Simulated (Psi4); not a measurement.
# HF/def2-TZVP run of CH4Si (SMILES C[SiH])

What is the energy change on altering one bond length of CH4Si at HF/def2-TZVP? 

Program for the calculation: Psi4 1.11.

3 further runs of the same task are left out: 3 set aside as unsound or not needed.

### 1 The molecule

The species is CH4Si (6 atoms), meant as a singlet with charge 0. As SMILES, `C[SiH]`. The coordinates come from a PBE0-D4/def2-TZVP relaxation.

Bond lengths: C1–Si2 1.892 Å, C1–H3 1.098 Å, C1–H4 1.091 Å, C1–H5 1.098 Å, Si2–H6 1.531 Å. Angles: C1–Si2–H6 94.2°, Si2–C1–H3 109.7°, Si2–C1–H4 113.8°, Si2–C1–H5 109.5°, H3–C1–H4 109.0°, H3–C1–H5 105.5°, H4–C1–H5 109.0°.

### 2 The energy at HF/def2-TZVP

Input file calc.dat:

```
memory 2.2 GB

molecule m {
  C     -0.17668939    -0.69163976    -0.69976558
  Si     1.73344577     0.39646454     2.12083963
  H     -2.18622415    -0.77497668    -0.19313001
  H      0.40629112    -2.52391821    -1.44186103
  H     -0.04535343     0.72187538    -2.21249135
  H      0.26871905     2.87238371     2.42640834
  units bohr
  symmetry c1
}

set basis def2-TZVP
set puream true
set e_convergence 1e-09
set d_convergence 1e-08
set scf_type pk

E, wfn = energy("scf", return_wfn=True)
oeprop(wfn, "LOWDIN_CHARGES", "DIPOLE", "MULLIKEN_CHARGES")
print_variables()
```

Run with:

```
$ psi4 -i calc.dat -o calc.out -n 1
```

calc.out:

```text
[...]
  Running in c1 symmetry.
[...]
  Nuclear repulsion =   48.603693730984361
[...]
  Multiplicity = 1
[...]
  Nalpha       = 12
  Nbeta        = 12
[...]
    Number of basis functions: 92
[...]
   @RHF iter   1:  -329.00705917309028   -6.35754e-01   4.13461e-03 ADIIS/DIIS
[...]
   @RHF iter  10:  -329.08739452342576   -2.05205e-11   8.23573e-09 DIIS
[...]
    Orbital Energies [Eh]
    ---------------------
    Doubly Occupied:
       1A    -68.783199     2A    -11.208028     3A     -6.130655
       4A     -4.233769     5A     -4.232482     6A     -4.231826
       7A     -0.946878     8A     -0.635523     9A     -0.561991
      10A     -0.553216    11A     -0.440278    12A     -0.318410
[...]
  @RHF Final Energy:  -329.08739452342576
   => Energetics <=
    Nuclear Repulsion Energy =             48.6036937309843609
    One-Electron Energy =                -550.8296685580372696
    Two-Electron Energy =                 173.1385803036271795
    Total Energy =                       -329.0873945234257576
[...]
 Multipole Moments:
 ------------------------------------------------------------------------------------
     Multipole            Electronic (a.u.)      Nuclear  (a.u.)        Total (a.u.)
 ------------------------------------------------------------------------------------
 L = 1.  Multiply by 2.5417464519 to convert [e a0] to [Debye]
 Dipole X            :          2.5028618           -2.7843295           -0.2814677
 Dipole Y            :         -0.0573046            0.0109674           -0.0463372
 Dipole Z            :          2.5953788           -2.9256978           -0.3303190
 Magnitude           :                                                    0.4364423
[...]
  Mulliken Charges: (a.u.)
   Center  Symbol    Alpha    Beta     Spin     Total
       1     C     3.24592  3.24592  0.00000 -0.49184
       2    SI     6.89302  6.89302  0.00000  0.21396
       3     H     0.44027  0.44027  0.00000  0.11947
       4     H     0.44152  0.44152  0.00000  0.11695
       5     H     0.44040  0.44040  0.00000  0.11919
       6     H     0.53887  0.53887  0.00000 -0.07773
   Total alpha = 12.00000, Total beta = 12.00000, Total charge = -0.00000
  Lowdin Charges: (a.u.)
   Center  Symbol    Alpha    Beta     Spin     Total
[...]
```

Wall time 3 s (1 thread of AMD EPYC 7R43 (Zen 3), shared host); peak memory 0.33 GiB.

### 3 The distorted shape: energy and forces at HF/def2-TZVP

Input file ch4si.xyz:

```xyz
6
CH4Si
C      1.182545    -0.313081    -0.692011
Si     2.193345     0.262719     0.800589
H     -1.156900    -0.410100    -0.102200
H      1.491045    -1.282681    -1.084711
H      1.252045     0.434919    -1.492511
H      1.418245     1.572919     0.962289
```

Input file run_ase.py:

```python
import numpy as np
from ase.calculators.psi4 import Psi4
from ase.io import read

mol = read('ch4si.xyz')
calc = Psi4(atoms=mol, method='scf', basis='def2-TZVP', memory='2200MB', num_threads=1, charge=0, multiplicity=1, label='calc')
calc.psi4.set_options({'puream': True, 'e_convergence': 1e-09, 'd_convergence': 1e-08, 'scf_type': 'pk'})
mol.calc = calc

forces = mol.get_forces()
print(f'energy: {mol.get_potential_energy():.6f} eV')
print('forces / eV A^-1')
print(np.round(forces, 5))
```

Run with:

```
$ python run_ase.py
```

calc.dat:

```text
[...]
  Running in c1 symmetry.
[...]
  Nuclear repulsion =   45.863788213687393
[...]
  Multiplicity = 1
[...]
  Nalpha       = 12
  Nbeta        = 12
[...]
    Number of basis functions: 92
[...]
   @RHF iter   1:  -328.69682777043846   -7.17647e-01   4.85237e-03 ADIIS/DIIS
[...]
   @RHF iter  13:  -328.89351655322616   -1.30171e-11   7.07659e-09 DIIS
[...]
    Orbital Energies [Eh]
    ---------------------
    Doubly Occupied:
       1A    -68.806997     2A    -11.302992     3A     -6.153663
       4A     -4.256585     5A     -4.255533     6A     -4.254738
       7A     -0.943218     8A     -0.657754     9A     -0.600400
      10A     -0.471710    11A     -0.376204    12A     -0.313174
[...]
  @RHF Final Energy:  -328.89351655322616
   => Energetics <=
    Nuclear Repulsion Energy =             45.8637882136873927
    One-Electron Energy =                -544.7286761891300557
    Two-Electron Energy =                 169.9713714222164640
    Total Energy =                       -328.8935165532262204
[...]
 Multipole Moments:
 ------------------------------------------------------------------------------------
     Multipole            Electronic (a.u.)      Nuclear  (a.u.)        Total (a.u.)
 ------------------------------------------------------------------------------------
 L = 1.  Multiply by 2.5417464519 to convert [e a0] to [Debye]
 Dipole X            :          4.5474064           -3.8703649            0.6770416
 Dipole Y            :          0.1283049           -0.0340717            0.0942332
 Dipole Z            :          2.3445821           -2.6518912           -0.3073091
 Magnitude           :                                                    0.7494692
[...]
  -Total Gradient:
     Atom            X                  Y                   Z
    ------   -----------------  -----------------  -----------------
       1        0.004735571635    -0.000465567535     0.001365007659
       2        0.019956656089    -0.009111795641    -0.003014528300
       3       -0.056286550283    -0.001130084178     0.013441354851
       4        0.021991889732    -0.000838148155    -0.003724410291
       5        0.016484895776     0.005519499125    -0.005498050813
       6       -0.006882462951     0.006026096384    -0.002569373105
[...]
```

The script printed:

```text
energy: -8949.648440 eV
forces / eV A^-1
[[-0.24351  0.02394 -0.07019]
 [-1.02621  0.46855  0.15501]
 [ 2.89437  0.05811 -0.69118]
 [-1.13087  0.0431   0.19152]
 [-0.84769 -0.28382  0.28272]
 [ 0.35391 -0.30987  0.13212]]
```

It took 6 s on 1 thread of AMD EPYC 7R43 (Zen 3), shared host; peak memory 0.35 GiB.

### 4 Summary of results

Level: HF/def2-TZVP.

```
                                                         quantity          value
                                        first shape: total energy  -329.08739 Eh
                                       first shape: dipole moment         1.11 D
                                         first shape: HOMO energy       -8.66 eV
                                         first shape: LUMO energy        0.68 eV
                                       first shape: HOMO–LUMO gap        9.34 eV
                                    distorted shape: total energy  -328.89352 Eh
                                   distorted shape: dipole moment         1.90 D
                                     distorted shape: HOMO energy       -8.52 eV
                                     distorted shape: LUMO energy       -0.82 eV
                                   distorted shape: HOMO–LUMO gap        7.70 eV
                        distorted shape: largest force on an atom     2.976 eV/Å
energy change with the C1–H3 bond stretched from 1.098 to 2.415 Å       5.276 eV
```

What this shows: One bond (distorted shape) is far stretched, which a spin-restricted single reference describes badly; a broken-symmetry solution may lie lower. With the C1–H3 bond stretched from 1.098 to 2.415 Å the energy rises by 5.28 eV (122 kcal/mol). The first shape isn't relaxed at this level, so the change isn't measured from a minimum. A restricted reference can't describe the breaking bond well at this length. Mulliken charges (first shape) run from -0.49 on C1 to +0.21 on Si2.
